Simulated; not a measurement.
**Ligand exchange: C4H9F + SiH2(OH)(SiH3) → C4H10O + SiH2(SiH3)F**

Gas-phase species: C4H9F (1-fluorobutane) `CCCCF`, singlet; SiH2(OH)(SiH3), singlet; C4H10O (1-butanol) `CCCCO`, singlet; SiH2(SiH3)F, singlet. The partners trade F for OH: C–F and Si–OH bonds give way to C–OH and Si–F.

Shapes, held fixed at every level: PBE0-D4/def2-TZVP. Flexible molecules stand in one conformer, not always the lowest. Programs: an electronic-structure code. The zero-point and thermal change to 298 K, harmonic and unscaled (PBE0-D4/def2-TZVP), is +2.0 kJ/mol.

```json
{"level": "HF/def2-SVP", "kind": "Hartree–Fock", "ΔH(298 K) (kJ/mol)": "-29.3", "less CCSD(T)/CBS estimate": "+4.9"}
{"level": "r2SCAN-D4/def2-TZVPP", "kind": "meta-GGA", "ΔH(298 K) (kJ/mol)": "-28.6", "less CCSD(T)/CBS estimate": "+5.6"}
{"level": "B3LYP-D4/def2-TZVPP", "kind": "global hybrid", "ΔH(298 K) (kJ/mol)": "-29.3", "less CCSD(T)/CBS estimate": "+4.9"}
{"level": "BHLYP-D4/def2-TZVPP", "kind": "global hybrid", "ΔH(298 K) (kJ/mol)": "-30.3", "less CCSD(T)/CBS estimate": "+3.9"}
{"level": "r2SCAN0-D4/def2-TZVPP", "kind": "global hybrid", "ΔH(298 K) (kJ/mol)": "-29.8", "less CCSD(T)/CBS estimate": "+4.4"}
{"level": "wB97M-V/def2-TZVPP", "kind": "range-separated hybrid", "ΔH(298 K) (kJ/mol)": "-30.0", "less CCSD(T)/CBS estimate": "+4.2"}
{"level": "CCSD/def2-TZVPP", "kind": "coupled cluster or CI", "ΔH(298 K) (kJ/mol)": "-32.9", "less CCSD(T)/CBS estimate": "+1.3"}
{"level": "CCSD(T)/CBS estimate", "kind": "coupled cluster or CI", "ΔH(298 K) (kJ/mol)": "-34.2", "less CCSD(T)/CBS estimate": "0.0"}
```

The highest level, CCSD(T)/CBS estimate, gives ΔH(298 K) = -34.2 kJ/mol; the levels span -34.2 to -28.6. The column of differences is taken from that level and isn't an error. No measured value is set beside it here. The CBS estimate extrapolates MP2 from def2-TZVPP and def2-QZVPP and adds CCSD(T) − MP2 in the triple-zeta set, cores frozen.

Run times: 36 timed runs behind this (inputs of 8 to 15 atoms) took 1.1 s to 16 min of wall time each (median 6 s), on 2 to 4 threads of AMD EPYC 7R13 or Arm Neoverse V1 (where recorded), plus one NVIDIA H100 GPU for one of the runs. Of these: BHLYP-D4/def2-TZVPP single point (4 runs), 1.4 to 3.5 s each on 2 to 4 threads; CCSD(T)/def2-TZVPP single point (4 runs), 2.4 s to 16 min each on 2 to 4 threads, plus one NVIDIA H100 GPU for one of the runs. This isn't a like-for-like benchmark. Some hosts and some GPUs were shared with other jobs. The program was a development build.
